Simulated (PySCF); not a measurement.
**C4H4N2 (SMILES c1ccnnc1) at 6 levels**

We compute a comparison of 6 runs (HF/STO-3G, HF/3-21G, B3LYP/6-31G*, B2PLYP/def2-SVP, wB97M-V/def2-SVP, SCS-MP2/def2-SVP) of C4H4N2. The job is set up through a Python script.

The results are computed with PySCF 2.14.0.

2 further runs of the same task are left out: 2 set aside as unsound or not needed.

### 1 Starting point

The species is C4H4N2 (10 atoms), meant as a singlet with charge 0. As SMILES, `c1ccnnc1`. The coordinates come from a GFN2-xTB relaxation.

Bond lengths: C1–C2 1.381 Å, C2–C3 1.394 Å, C3–N4 1.319 Å, N4–N5 1.299 Å, C1–C6 1.394 Å, N5–C6 1.318 Å, C1–H7 1.080 Å, C2–H8 1.080 Å, C3–H9 1.081 Å, C6–H10 1.081 Å. Some angles: C1–C2–C3 116.7°, C2–C1–C6 116.7°, C2–C3–N4 122.8°, C3–N4–N5 120.4°, N4–N5–C6 120.4°, C1–C6–N5 122.8°, C1–C2–H8 122.0°, C3–C2–H8 121.2°, C2–C1–H7 122.0°, C6–C1–H7 121.2°. A long bond or contact: C3–C6 2.635 Å.

### 2 The energy at HF/STO-3G (run 1)

run.py reads:

```python
# pyridazine
from pyscf import gto, scf

mol = gto.M(
    atom='''
C    0.806100  -0.301230  -0.627040
C    0.096520  -1.010260   0.321630
C   -0.918700  -0.324890   0.987250
N   -1.208690   0.937980   0.742060
N   -0.541480   1.604820  -0.150310
C    0.434480   1.028150  -0.823520
H    1.610980  -0.747110  -1.191890
H    0.311210  -2.045190   0.542440
H   -1.526810  -0.801040   1.743320
H    0.936390   1.658770  -1.543940
''',
    basis='sto-3g',
    verbose=3,
    charge=0,
    max_memory=1860,
)

myscf = scf.RHF(mol)
myscf.conv_tol = 1e-10
myscf.kernel()
if not myscf.converged:
    myscf = myscf.newton().run(myscf.mo_coeff, myscf.mo_occ)

etot = myscf.e_tot
print(f'total energy: {etot:.8f} hartree')
```

Started as:

```console
$ OMP_NUM_THREADS=1 python run.py
```

The log of the run:

```text
converged SCF energy = -259.35474624916
total energy: -259.35474625 hartree
```

Run time: 0.85 s. Hardware: 1 thread of Arm Neoverse V1, shared host; peak memory 0.1 GiB.

### 3 A single-point energy at HF/3-21G (run 2)

run.py reads:

```python
# pyridazine
from pyscf import gto

molecule = gto.M(
    atom=[
    ('C', (0.806100, -0.301230, -0.627040)),
    ('C', (0.096520, -1.010260, 0.321630)),
    ('C', (-0.918700, -0.324890, 0.987250)),
    ('N', (-1.208690, 0.937980, 0.742060)),
    ('N', (-0.541480, 1.604820, -0.150310)),
    ('C', (0.434480, 1.028150, -0.823520)),
    ('H', (1.610980, -0.747110, -1.191890)),
    ('H', (0.311210, -2.045190, 0.542440)),
    ('H', (-1.526810, -0.801040, 1.743320)),
    ('H', (0.936390, 1.658770, -1.543940)),
],
    verbose=3,
    basis='3-21g',
    max_memory=1860,
)

mf = molecule.RHF()
mf.conv_tol = 1e-10
mf.kernel()
if not mf.converged:
    mf = mf.newton().run(mf.mo_coeff, mf.mo_occ)

e_tot = mf.e_tot
print('E(%s) = %.9f' % ('HF', e_tot))
```

Started as:

```console
$ OMP_NUM_THREADS=1 python run.py
```

The log of the run:

```text
converged SCF energy = -261.157032520378
E(HF) = -261.157032520
```

Run time: 1.1 s. Hardware: 1 thread of Arm Neoverse V1, shared host; peak memory 0.13 GiB.

Run 3 isn't shown in full; the table further down has it.

### 4 The energy at B2PLYP/def2-SVP (run 4)

calc.py reads:

```python
from pyscf import gto, dft, mp

mol = gto.M(
    atom=[
    ('C', (0.806100, -0.301230, -0.627040)),
    ('C', (0.096520, -1.010260, 0.321630)),
    ('C', (-0.918700, -0.324890, 0.987250)),
    ('N', (-1.208690, 0.937980, 0.742060)),
    ('N', (-0.541480, 1.604820, -0.150310)),
    ('C', (0.434480, 1.028150, -0.823520)),
    ('H', (1.610980, -0.747110, -1.191890)),
    ('H', (0.311210, -2.045190, 0.542440)),
    ('H', (-1.526810, -0.801040, 1.743320)),
    ('H', (0.936390, 1.658770, -1.543940)),
],
    basis='def2-svp',
    max_memory=1860,
    verbose=3,
)

myscf = dft.RKS(mol)
myscf.xc = '0.53*HF + 0.47*B88, 0.73*LYP'
myscf.conv_tol = 1e-10
myscf.grids.level = 5
myscf.kernel()
if not myscf.converged:
    myscf = myscf.newton().run(myscf.mo_coeff, myscf.mo_occ)

pt = mp.MP2(myscf, frozen=6).run()
etot = myscf.e_tot + 0.27 * pt.e_corr
print('PT2 part  %.8f' % (0.27 * pt.e_corr))
print('E = %.10f Eh' % etot)
```

Started as:

```console
$ OMP_NUM_THREADS=1 python calc.py
```

The log of the run:

```text
converged SCF energy = -263.536617364958
E(RMP2) = -264.561612232512  E_corr = -1.02499486755435
E(SCS-RMP2) = -264.527052481167  E_corr = -0.990435116209264
PT2 part  -0.27674861
E = -263.8133659792 Eh
```

Run time: 32 s. Hardware: 1 thread of Arm Neoverse V1, shared host; peak memory 0.54 GiB.

Run 5 isn't shown in full; the table further down has it.

### 5 The energy at SCS-MP2/def2-SVP (run 6)

job.py reads:

```python
from pyscf import gto, scf, mp

mol = gto.Mole()
mol.atom = [
    ('C', (0.806100, -0.301230, -0.627040)),
    ('C', (0.096520, -1.010260, 0.321630)),
    ('C', (-0.918700, -0.324890, 0.987250)),
    ('N', (-1.208690, 0.937980, 0.742060)),
    ('N', (-0.541480, 1.604820, -0.150310)),
    ('C', (0.434480, 1.028150, -0.823520)),
    ('H', (1.610980, -0.747110, -1.191890)),
    ('H', (0.311210, -2.045190, 0.542440)),
    ('H', (-1.526810, -0.801040, 1.743320)),
    ('H', (0.936390, 1.658770, -1.543940)),
]
mol.charge = 0
mol.basis = 'def2-svp'
mol.verbose = 3
mol.max_memory = 1860
mol.build()

hf = scf.RHF(mol)
hf.conv_tol = 1e-10
hf.kernel()
if not hf.converged:
    hf = hf.newton().run(hf.mo_coeff, hf.mo_occ)

pt = mp.MP2(hf, frozen=6).run()
e_tot = hf.e_tot + 1.2 * pt.e_corr_os + pt.e_corr_ss / 3
print('E(%s) = %.9f' % ('SCS-MP2', e_tot))
```

Started as:

```console
$ OMP_NUM_THREADS=1 python job.py
```

The log of the run:

```text
converged SCF energy = -262.447807962057
E(RMP2) = -263.279379152015  E_corr = -0.831571189957352
E(SCS-RMP2) = -263.252689152007  E_corr = -0.80488118994958
E(SCS-MP2) = -263.252689152
```

It took 3.6 s on 1 thread of Arm Neoverse V1, shared host; peak memory 0.29 GiB.

### 6 The series

```csv
run,level,integration grid,frozen core orbitals,energy (Eh),dipole moment (D) of the reference,HOMO energy (eV),LUMO energy (eV),wall time
1,HF/STO-3G,–,–,-259.354746,3.76,-8.43,5.91,0.85 s
2,HF/3-21G,–,–,-261.157033,4.59,-10.39,2.79,1.1 s
3,B3LYP/6-31G* (spherical functions),5,–,-264.279352,4.01,-6.05,-1.23,26 s
4,B2PLYP/def2-SVP,5,6,-263.813366,4.16,-8.01,0.16,32 s
5,wB97M-V/def2-SVP,5,–,-263.988933,4.02,-8.87,0.88,2.8 min
6,SCS-MP2/def2-SVP,–,6,-263.252689,4.37,-10.58,2.48,3.6 s
```

### 7 Summary of results

| quantity | value |
| --- | --- |
| run 6: total energy | -263.25269 Eh |
| run 6: dipole moment (Hartree–Fock density) | 4.37 D |
| run 6: HOMO energy (Hartree–Fock orbitals) | -10.58 eV |
| run 6: LUMO energy (Hartree–Fock orbitals) | 2.48 eV |
| run 6: HOMO–LUMO gap (Hartree–Fock orbitals) | 13.06 eV |
| run 6: correlation energy (6 core orbitals frozen) | -804.9 mEh |

Over runs 1, 2, 3, 4, 5 the dipole moment (its size) runs from 3.76 D (HF/STO-3G) to 4.59 D (HF/3-21G). Over runs 1, 2, 3, 4, 5 the HOMO–LUMO gap runs from 4.83 eV (B3LYP/6-31G*) to 14.34 eV (HF/STO-3G). The two ends differ in method and basis. Totals of different functionals can't be ranked against each other. In run 1 the basis is minimal, so the values are rough. All runs together took 3.8 min, the longest 2.8 min.
